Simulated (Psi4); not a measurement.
# CH4S2 (SMILES CSS) at r2SCAN/aug-cc-pVDZ

Aim: the vertical singlet–triplet gap of CH4S2 at r2SCAN/aug-cc-pVDZ, from 2 runs. 

The calculation is run with Psi4 1.11.

3 further runs of the same task are left out: 3 set aside as unsound or not needed.

## 1. The structure to begin with

The species is CH4S2 (7 atoms), meant as a singlet with charge 0. As SMILES, `CSS`. The shape is that of a PBE0-D4/def2-TZVP optimisation. This is one conformer, not always the lowest.

Bond lengths: C1–S2 1.802 Å, S2–S3 2.037 Å, C1–H4 1.090 Å, C1–H5 1.089 Å, C1–H6 1.093 Å, S3–H7 1.349 Å. Angles: C1–S2–S3 103.0°, S2–C1–H4 111.1°, S2–C1–H5 110.8°, S2–C1–H6 106.0°, S2–S3–H7 99.3°, H4–C1–H5 110.4°, H4–C1–H6 109.2°, H5–C1–H6 109.3°.

## 2. Energy and forces at r2SCAN/aug-cc-pVDZ

job.py

```python
import psi4

psi4.set_memory(1600000000)
psi4.set_num_threads(1)
psi4.set_output_file('ch4s2.out', False)

geom = psi4.geometry("""
0 1
C
S 1 1.802444
S 2 2.036867 1 103.00152
H 1 1.089785 2 111.10363 3 66.36618
H 1 1.089247 4 110.3557 2 123.27932
H 1 1.092726 5 109.30298 4 -120.12181
H 3 1.348768 2 99.27326 1 -87.63011
units angstrom
symmetry c1
no_reorient
no_com
""")

psi4.set_options(dict(puream=True, e_convergence=1e-09, d_convergence=1e-08, scf_type='pk', dft_radial_points=99, dft_spherical_points=590))

e_tot, wfn = psi4.gradient("r2scan/aug-cc-pVDZ", molecule=geom, return_wfn=True)
psi4.oeprop(wfn, "WIBERG_LOWDIN_INDICES", "MAYER_INDICES", "MULLIKEN_CHARGES", title="R2SCAN")
print('gradient / Eh bohr^-1')
print(e_tot.np.round(6))
print(f'energy = {wfn.energy():.10f} Eh')
```

Launch:

```
$ python job.py
```

ch4s2.out:

```text
[...]
  Running in c1 symmetry.
[...]
  Nuclear repulsion =  150.145597184467590
[...]
  Multiplicity = 1
[...]
  Nalpha       = 21
  Nbeta        = 21
[...]
    Number of basis functions: 113
[...]
   @RKS iter   1:  -836.53859891206400    7.06261e-04   6.45649e-03 ADIIS/DIIS
[...]
   @RKS iter  13:  -836.82482844594472   -9.09495e-13   1.74081e-09 DIIS
[...]
    Orbital Energies [Eh]
    ---------------------
    Doubly Occupied:
       1A    -88.584116     2A    -88.583092     3A    -10.078802
       4A     -7.881931     5A     -7.880062     6A     -5.829587
       7A     -5.828384     8A     -5.825139     9A     -5.823268
      10A     -5.817914    11A     -5.815428    12A     -0.790832
      13A     -0.698865    14A     -0.584217    15A     -0.431511
      16A     -0.410052    17A     -0.393530    18A     -0.359630
      19A     -0.316241    20A     -0.237162    21A     -0.220222
[...]
  @RKS Final Energy:  -836.82482844594472
   => Energetics <=
    Nuclear Repulsion Energy =            150.1455971844675901
    One-Electron Energy =               -1452.1157958775652332
    Two-Electron Energy =                 523.3567821696337887
    DFT Exchange-Correlation Energy =     -58.2114119224808064
    Empirical Dispersion Energy =           0.0000000000000000
    VV10 Nonlocal Energy =                  0.0000000000000000
    Total Energy =                       -836.8248284459447177
[...]
 Multipole Moments:
 ------------------------------------------------------------------------------------
     Multipole            Electronic (a.u.)      Nuclear  (a.u.)        Total (a.u.)
 ------------------------------------------------------------------------------------
 L = 1.  Multiply by 2.5417464519 to convert [e a0] to [Debye]
 Dipole X            :          0.8520772           -1.1752013           -0.3231241
 Dipole Y            :         -1.0438309            1.0706481            0.0268172
 Dipole Z            :          4.3739090           -5.0230278           -0.6491188
 Magnitude           :                                                    0.7255919
[...]
  -Total Gradient:
     Atom            X                  Y                   Z
    ------   -----------------  -----------------  -----------------
       1        0.000139516599     0.000482262641     0.004555800586
       2       -0.000081693326    -0.015585116000    -0.006302452056
       3       -0.007983054996     0.014136150098    -0.003636992250
       4        0.004250213476     0.001681560613     0.001907629772
       5       -0.003966515543     0.002351949366     0.001840099995
       6       -0.000425570218    -0.004478030646     0.001321708899
       7        0.007859741268     0.001430095873    -0.000064110509
[...]
  Mulliken Charges: (a.u.)
   Center  Symbol    Alpha    Beta     Spin     Total
       1     C     2.81972  2.81972  0.00000  0.36056
       2     S     8.01458  8.01458  0.00000 -0.02917
       3     S     8.09031  8.09031  0.00000 -0.18062
       4     H     0.55938  0.55938  0.00000 -0.11876
       5     H     0.55145  0.55145  0.00000 -0.10289
       6     H     0.56006  0.56006  0.00000 -0.12012
       7     H     0.40450  0.40450  0.00000  0.19100
   Total alpha = 21.00000, Total beta = 21.00000, Total charge =  0.00000
  Mayer Bond Indices:
[...]
```

Standard output:

```text
gradient / Eh bohr^-1
[[ 1.4000e-04  4.8200e-04  4.5560e-03]
 [-8.2000e-05 -1.5585e-02 -6.3020e-03]
 [-7.9830e-03  1.4136e-02 -3.6370e-03]
 [ 4.2500e-03  1.6820e-03  1.9080e-03]
 [-3.9670e-03  2.3520e-03  1.8400e-03]
 [-4.2600e-04 -4.4780e-03  1.3220e-03]
 [ 7.8600e-03  1.4300e-03 -6.4000e-05]]
energy = -836.8248284459 Eh
```

Run time: 62 s. Hardware: 1 thread of Intel Xeon 6975P-C (Granite Rapids), shared host; peak memory 0.73 GiB.

## 3. The triplet at the same level

ch4s2.json

```json
{
  "schema_name": "qcschema_input",
  "schema_version": 1,
  "molecule": {
    "schema_name": "qcschema_molecule",
    "schema_version": 2,
    "symbols": ["C", "S", "S", "H", "H", "H", "H"],
    "geometry": [-1.43184548, 1.00344457, -0.4809353, 0.77611052, 0.59224017, 2.07983257, 3.66398998, -1.34567397, 0.43047961, -2.21192443, -0.80426744, -1.08489177, -0.53913886, 1.96399236, -2.06754935, -2.95269707, 2.18490135, 0.26418371, 2.81115658, -3.72313841, 0.77214209],
    "molecular_charge": 0,
    "molecular_multiplicity": 3,
    "fix_symmetry": "c1"
  },
  "driver": "gradient",
  "model": {
    "method": "r2scan",
    "basis": "aug-cc-pVDZ"
  },
  "keywords": {
    "reference": "uks",
    "puream": true,
    "e_convergence": 1e-09,
    "d_convergence": 1e-08,
    "scf_type": "pk",
    "dft_radial_points": 99,
    "dft_spherical_points": 590,
    "maxiter": 200,
    "scf_properties": ["MULLIKEN_CHARGES", "WIBERG_LOWDIN_INDICES", "DIPOLE"]
  }
}
```

Launch:

```
$ psi4 --qcschema ch4s2.json -n 1 --memory 1600MB
```

stdout, shortened:

```text
[...]
  Running in c1 symmetry.
[...]
  Nuclear repulsion =  150.145612622069592
[...]
  Multiplicity = 3
[...]
  Nalpha       = 22
  Nbeta        = 20
[...]
    Number of basis functions: 113
[...]
   @UKS iter   1:  -836.35910302439402    1.80202e-01   6.72950e-03 DIIS/ADIIS
[...]
   @UKS iter  17:  -836.67706818735985   -4.77485e-12   9.75463e-09 DIIS
[...]
   @S^2 Observed:                2.008436119E+00
[...]
  @UKS Final Energy:  -836.67706818735985
   => Energetics <=
    Nuclear Repulsion Energy =            150.1456126220695921
    One-Electron Energy =               -1451.6710183622824388
    Two-Electron Energy =                 523.0555281934784944
    DFT Exchange-Correlation Energy =     -58.2071906406255692
    Empirical Dispersion Energy =           0.0000000000000000
    VV10 Nonlocal Energy =                  0.0000000000000000
    Total Energy =                       -836.6770681873598505
[...]
 Multipole Moments:
[...]
  Mulliken Charges: (a.u.)
   Center  Symbol    Alpha    Beta     Spin     Total
       1     C     2.70356  2.88629 -0.18273  0.41015
       2     S     8.63747  7.27168  1.36579  0.09085
       3     S     8.51662  7.82327  0.69335 -0.33988
       4     H     0.56578  0.54680  0.01897 -0.11258
       5     H     0.56875  0.51510  0.05365 -0.08384
       6     H     0.57017  0.55614  0.01403 -0.12630
       7     H     0.43766  0.40073  0.03693  0.16161
   Total alpha = 22.00000, Total beta = 20.00000, Total charge = -0.00000
  Wiberg Bond Indices using Orthogonal Lowdin Orbitals:
[...]
  -Total Gradient:
     Atom            X                  Y                   Z
    ------   -----------------  -----------------  -----------------
       1        0.016190063519    -0.001292629891    -0.014417289643
       2        0.091008863571    -0.074748468820    -0.052963929079
       3       -0.110520762260     0.066184198480     0.047521514228
       4       -0.000120292238     0.007333898763     0.003988871422
       5       -0.008439135166     0.000083017923     0.003519390733
       6        0.004384221318    -0.001080875916     0.003383737145
       7        0.007868240084     0.003039510221     0.008846918599
[...]
```

The result, in JSON:

```text
{
 "driver": "gradient",
 "model": {
  "method": "r2scan",
  "basis": "aug-cc-pVDZ"
 },
 "success": true,
 "return_result": [0.016190063518531, -0.0012926298906724212, -0.014417289643143566, 0.09100886357136101, -0.07474846882006361, -0.052963929078919336, -0.11052076226019905, 0.06618419847971121, 0.047521514227759035, -0.0001202922376217358, 0.007333898762508756, 0.00398887142219239, -0.008439135165718578, 8.301792317287615e-05, 0.003519390732852401, 0.0043842213176806255, -0.0010808759161700793, 0.0033837371447461087, 0.007868240084079617, 0.003039510221248931, 0.008846918598538825],
 "properties": {
  "calcinfo_nbasis": 113,
  "calcinfo_nmo": 113,
  "calcinfo_nalpha": 22,
  "calcinfo_nbeta": 20,
  "calcinfo_natom": 7,
  "nuclear_repulsion_energy": 150.1456126220696,
  "return_energy": -836.6770681873599,
  "return_gradient": [0.016190063518531, -0.0012926298906724212, -0.014417289643143566, 0.09100886357136101, -0.07474846882006361, -0.052963929078919336, -0.11052076226019905, 0.06618419847971121, 0.047521514227759035, -0.0001202922376217358, 0.007333898762508756, 0.00398887142219239, -0.008439135165718578, 8.301792317287615e-05, 0.003519390732852401, 0.0043842213176806255, -0.0010808759161700793, 0.0033837371447461087, 0.007868240084079617, 0.003039510221248931, 0.008846918598538825],
  "scf_one_electron_energy": -1451.6710183622824,
  "scf_two_electron_energy": 523.0555281934785,
  "scf_xc_energy": -58.20719064062557,
  "scf_dipole_moment": [-1.119769895290263, 0.10958750223997415, -0.2819406536104352],
  "scf_total_energy": -836.6770681873599,
  "scf_total_gradient": [0.016190063518531, -0.0012926298906724212, -0.014417289643143566, 0.09100886357136101, -0.07474846882006361, -0.052963929078919336, -0.11052076226019905, 0.06618419847971121, 0.047521514227759035, -0.0001202922376217358, 0.007333898762508756, 0.00398887142219239, -0.008439135165718578, 8.301792317287615e-05, 0.003519390732852401, 0.0043842213176806255, -0.0010808759161700793, 0.0033837371447461087, 0.007868240084079617, 0.003039510221248931, 0.008846918598538825],
  "scf_iterations": 17
 }
}
```

Run time: 99 s. Hardware: 1 thread of Intel Xeon 6975P-C (Granite Rapids), shared host; peak memory 0.74 GiB.

## 4. Results

Level: r2SCAN/aug-cc-pVDZ.

| quantity | value |
| --- | --- |
| singlet: total energy | -836.82483 Eh |
| singlet: dipole moment | 1.84 D |
| singlet: HOMO energy | -5.99 eV |
| singlet: LUMO energy | -1.37 eV |
| singlet: HOMO–LUMO gap | 4.62 eV |
| singlet: largest force on an atom | 0.864 eV/Å |
| triplet: total energy | -836.67707 Eh |
| triplet: dipole moment | 2.95 D |
| triplet: HOMO energy (highest over α and β) | -2.30 eV |
| triplet: ⟨S²⟩ | 2.008 |
| triplet: largest force on an atom | 7.061 eV/Å |
| vertical energy of the triplet above the singlet | 4.021 eV |

At this shape the triplet lies 4.02 eV (388 kJ/mol) above the singlet. The largest force (singlet) is 0.86 eV/Å: the shape isn't a stationary point for this species at this level. Mulliken charges (triplet) run from -0.34 on S3 to +0.41 on C1; in a basis this large or diffuse they mean little.
